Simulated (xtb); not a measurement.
**GFN1-xTB run of CH2F (SMILES [CH2]F)**

Aim: the energy change on altering one bond length of CH2F at GFN1-xTB, from 2 runs. 

The calculation is run with xtb 6.7.1.

9 further runs of the same task are left out: 9 set aside as unsound or not needed.

### 1 Starting point

CH2F: 4 atoms, total charge 0, spin state doublet. As SMILES, `[CH2]F`. Geometry: relaxed at PBE0-D4/def2-TZVP.

Bond lengths: C1–F2 1.331 Å, C1–H3 1.082 Å, C1–H4 1.082 Å. Angles: F2–C1–H3 115.1°, F2–C1–H4 115.1°, H3–C1–H4 124.6°.

### 2 Energy and forces at GFN1-xTB

struc.xyz reads:

```xyz
4
CH2F
C     -0.03010    -0.05760    -0.13110
F      0.95000     0.69400     0.36460
H     -0.94690     0.47230    -0.35250
H      0.02700    -1.10870     0.11900
```

Run with:

```sh
$ xtb --gfn 1 --uhf 1 --grad -P 1 -- struc.xyz | tee out.txt
```

Standard output:

```text
* xtb version 6.7.1
[...]
          :  # basis functions                  12          :
[...]
          :  # electrons                        13          :
[...]
          :  Hamiltonian                  GFN1-xTB          :
[...]
          :  net charge                          0          :
          :  unpaired electrons                  1          :
[...]
   *** convergence criteria satisfied after 8 iterations ***
[...]
         ::                     SUMMARY                     ::
         :::::::::::::::::::::::::::::::::::::::::::::::::::::
         :: total energy              -8.236748430050 Eh    ::
         :: gradient norm              0.006051546458 Eh/a0 ::
         :: HOMO-LUMO gap              6.350916989771 eV    ::
         ::.................................................::
         :: SCC energy                -8.281264736545 Eh    ::
         :: -> electrostatic           0.011624674809 Eh    ::
         :: repulsion energy           0.044873609156 Eh    ::
         :: dispersion energy         -0.000357302661 Eh    ::
         :: halogen bond corr.         0.000000000000 Eh    ::
         :: add. restraining           0.000000000000 Eh    ::
         :: total charge              -0.000000000000 e     ::
         :::::::::::::::::::::::::::::::::::::::::::::::::::::
[...]
         7        1.0000           -0.3615662              -9.8387 (HOMO)
         8                         -0.1281743              -3.4878 (LUMO)
[...]
     #   Z sym  total        # sym  WBO       # sym  WBO       # sym  WBO
 ---------------------------------------------------------------------------
     1   6 C    3.077 --     2 F    1.110     3 H    0.984     4 H    0.984
     2   9 F    1.155 --     1 C    1.110
     3   1 H    1.014 --     1 C    0.984
     4   1 H    1.014 --     1 C    0.984
 ---------------------------------------------------------------------------
[...]
          | TOTAL ENERGY               -8.236748430050 Eh   |
          | GRADIENT NORM               0.006051546458 Eh/α |
          | HOMO-LUMO GAP               6.350916989771 eV   |
           -------------------------------------------------
[...]
```

Standard error:

```text
normal termination of xtb
```

Wall time 0.061 s (1 thread of AMD EPYC, shared host).

### 3 The distorted shape, same level

.CHRG reads:

```
0
```

.UHF reads:

```
1
```

in.coord reads:

```
$coord angs
    -0.0757790     0.7832660    -0.3311770  C
     0.9043210     1.5348660     0.1645230  F
    -0.9925790     1.3131660    -0.5525770  H
     0.0270000    -1.1087000     0.1190000  H
$end
```

Run with:

```sh
$ xtb in.coord --grad --gfn 1 | tee out.txt
```

Standard output:

```text
* xtb version 6.7.1
[...]
          :  # basis functions                  12          :
[...]
          :  # electrons                        13          :
[...]
          :  Hamiltonian                  GFN1-xTB          :
[...]
          :  net charge                          0          :
          :  unpaired electrons                  1          :
[...]
   *** convergence criteria satisfied after 10 iterations ***
[...]
         ::                     SUMMARY                     ::
         :::::::::::::::::::::::::::::::::::::::::::::::::::::
         :: total energy              -8.106991011420 Eh    ::
         :: gradient norm              0.097377468982 Eh/a0 ::
         :: HOMO-LUMO gap              1.269995066950 eV    ::
         ::.................................................::
         :: SCC energy                -8.133793073701 Eh    ::
         :: -> electrostatic           0.009189693941 Eh    ::
         :: repulsion energy           0.027244049566 Eh    ::
         :: dispersion energy         -0.000441987286 Eh    ::
         :: halogen bond corr.         0.000000000000 Eh    ::
         :: add. restraining           0.000000000000 Eh    ::
         :: total charge               0.000000000000 e     ::
         :::::::::::::::::::::::::::::::::::::::::::::::::::::
[...]
         7        1.0000           -0.3685281             -10.0282 (HOMO)
         8                         -0.3218567              -8.7582 (LUMO)
[...]
     #   Z sym  total        # sym  WBO       # sym  WBO       # sym  WBO
 ---------------------------------------------------------------------------
     1   6 C    3.012 --     2 F    1.134     3 H    0.984     4 H    0.895
     2   9 F    1.227 --     1 C    1.134
     3   1 H    1.033 --     1 C    0.984
     4   1 H    0.997 --     1 C    0.895
 ---------------------------------------------------------------------------
[...]
          | TOTAL ENERGY               -8.106991011420 Eh   |
          | GRADIENT NORM               0.097377468982 Eh/α |
          | HOMO-LUMO GAP               1.269995066950 eV   |
           -------------------------------------------------
[...]
```

Standard error:

```text
normal termination of xtb
```

It took 0.053 s on 1 thread of AMD EPYC, shared host.

### 4 Outcome

At GFN1-xTB:

| quantity | value |
| --- | --- |
| first shape: total energy | -8.23675 Eh |
| first shape: dipole moment | 1.53 D |
| first shape: HOMO energy (partly filled) | -9.84 eV |
| first shape: LUMO energy | -3.49 eV |
| first shape: dispersion energy | -0.94 kJ/mol |
| first shape: largest force on an atom | 0.170 eV/Å |
| distorted shape: total energy | -8.10699 Eh |
| distorted shape: dipole moment | 1.25 D |
| distorted shape: HOMO energy (partly filled) | -10.03 eV |
| distorted shape: LUMO energy | -8.76 eV |
| distorted shape: dispersion energy | -1.16 kJ/mol |
| distorted shape: largest force on an atom | 3.703 eV/Å |
| energy change with the C1–H4 bond stretched from 1.082 to 1.948 Å | 3.531 eV |

With the C1–H4 bond stretched from 1.082 to 1.948 Å the energy rises by 3.53 eV (81 kcal/mol). The first shape isn't relaxed at this level, so the change isn't measured from a minimum.
